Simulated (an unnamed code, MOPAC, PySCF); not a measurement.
Process, species as SMILES: OC=O → O=[C-]O + H+

Wanted: gas-phase deprotonation energy (enthalpy at 298 K) of formic acid at carbon, in kcal/mol. The C-H proton leaves, giving the hydroxycarbonyl anion and not the more stable formate, so this isn't formic acid's usual (O-H) acidity. Terms: non-relativistic; valence correlation only; dispersion terms only where a functional's name holds one; no spin-orbit coupling; six Cartesian d functions in 6-31G* and its kin unless marked 5d. CBS marks a two-point X^-3 extrapolation of the correlation energy; Hartree-Fock from the larger set. The bracket is a focal-point correction in the basis named. First-principles rows: single points at B3LYP-D3(BJ) geometries (unnamed code), with unscaled harmonic terms from B3LYP/6-31G* at its own minima. Semi-empirical rows: MOPAC heats of formation at their own minima for 298 K, the proton's as measured. Anions need diffuse functions, which STO-3G, LANL2DZ, def2-SVP, cc-pVDZ and Pople sets without + lack.

| species | coefficient | E at B3LYP/6-31G* (unnamed code), Eh | E at M06-2X/def2-TZVPD (PySCF), Eh | H(298 K) - E, kcal/mol | heat of formation at AM1 (MOPAC), kcal/mol |
|---|---|---|---|---|---|
| O=CO | -1 | -189.75528 | -189.77082 | 23.86 | -97.42 |
| O=[C-]O | +1 | -189.10415 | -189.15574 | 14.29 | -92.93 |
| H+ | +1 | 0.00000 | 0.00000 | 1.48 | 365.69 |

Coupled cluster (unnamed code) is a level with limits of its own, used here on species with T1 under 0.025 (0.045 for open shells) and stable references: RI-MP2/CBS(aug-cc-pVTZ,aug-cc-pVQZ)+[CCSD(T)-MP2]/aug-cc-pVTZ. Value to compare with, RI-MP2/CBS(aug-cc-pVTZ,aug-cc-pVQZ)+[CCSD(T)-MP2]/aug-cc-pVTZ (unnamed code): 378.3 kcal/mol. 1 Eh = 627.5095 kcal/mol.

Problem. Compute it at each level from the table, and compare with RI-MP2/CBS(aug-cc-pVTZ,aug-cc-pVQZ)+[CCSD(T)-MP2]/aug-cc-pVTZ (unnamed code).

Solution. 
- B3LYP/6-31G*: the sum of coefficient times E is 0.65113 Eh, or 408.59 kcal/mol; the thermal terms add -8.09. Result: 400.5 kcal/mol. Its difference against RI-MP2/CBS(aug-cc-pVTZ,aug-cc-pVQZ)+[CCSD(T)-MP2]/aug-cc-pVTZ (unnamed code) is 22.2 kcal/mol.
- M06-2X/def2-TZVPD: the sum of coefficient times E is 0.61508 Eh, or 385.97 kcal/mol; the thermal terms add -8.09. Result: 377.9 kcal/mol. Its difference against RI-MP2/CBS(aug-cc-pVTZ,aug-cc-pVQZ)+[CCSD(T)-MP2]/aug-cc-pVTZ (unnamed code) is -0.4 kcal/mol.
- AM1: the sum of coefficient times heat of formation is 370.18 kcal/mol; it needs no thermal term. Its difference against RI-MP2/CBS(aug-cc-pVTZ,aug-cc-pVQZ)+[CCSD(T)-MP2]/aug-cc-pVTZ (unnamed code) is -8.1 kcal/mol.
